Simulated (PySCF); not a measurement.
**CH3S, SMILES `C[S+]` (charge 1, multiplicity 3)**

All values below come from B3LYP-D3(BJ)/def2-TZVP run with PySCF 2.14.0.

| Quantity | Value |
|---|---|
| highest occupied spin orbital | -15.97 eV |
| total energy | -437.7721 Ha |
| cost | about 24 core-seconds (a rough figure) |

Bonded distances (Å): C1–S2 1.737, C1–H3 1.100, C1–H4 1.100, C1–H5 1.100. Angles (°): S2–C1–H3 109.1, S2–C1–H4 109.1, S2–C1–H5 109.1, H3–C1–H4 109.8, H3–C1–H5 109.8, H4–C1–H5 109.8.
Charge +1, spin multiplicity 3.
